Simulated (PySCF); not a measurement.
methyl propiolate, C4H4O2, SMILES C#CC(=O)OC, point group Cs.

Force field and properties: B3LYP/pcSseg-1 (PySCF, grid level 2). Vibrational terms come from second-order perturbation theory with semi-diagonal cubic constants, by steps of ±0.6 along the normal coordinates of each isotopologue. The parent has the commonest isotopes.

Equilibrium geometry (Å):

```tsv
atom	x	y	z
C1	-0.3007	0.4438	1.6941
C2	0.1890	0.4997	0.5989
C3	0.8253	0.6261	-0.6979
O4	1.6866	1.4320	-0.9542
O5	0.3287	-0.2697	-1.5683
C6	0.8952	-0.2301	-2.8928
H7	-0.7361	0.3930	2.6657
H8	0.7257	0.7481	-3.3509
H9	1.9699	-0.4279	-2.8535
H10	0.3776	-1.0125	-3.4477
```

Question: Give the equilibrium and ground-state rotational constants (MHz) of parent; ²H at 7.

Answer: 
```
species      Ae      Be      Ce      A0      B0      C0  Δ0 (u Å²)  harmonic ZPE (cm⁻¹)
 parent  9572.2  2419.9  1955.5  9460.7  2411.1  1944.1     -3.067                15609
²H at 7  9495.5  2277.5  1858.6    9383  2270.1  1848.3     -3.059                14972
```

Δ0 = Ic − Ia − Ib from the ground-state constants.

Question: How is the parent's vibrational correction B0 − Be made up?

Answer: 
```tsv
axis	harmonic	Coriolis	cubic	total (MHz)
a	23.1	-27.4	-107	-111
b	2.4	-2	-9.23	-8.84
c	0.639	-1.14	-11	-11.5
```

Question: And its quartic centrifugal distortion constants from the harmonic force field?

Answer: Asymmetric top, A reduction, Ir representation: ΔJ = 0.232 kHz, ΔJK = 0.931 kHz, ΔK = 29.2 kHz, δJ = 0.0661 kHz, δK = 1.63 kHz.

A mode lies under 250 cm⁻¹, where this perturbation treatment is rough. Internal rotors are held in one well.

Timing: the PySCF run behind this (10 atoms in its input) took 25 min of wall time on one thread of Arm Neoverse V2, with a peak memory of 0.63 GiB. The host was shared, so the time is rough.
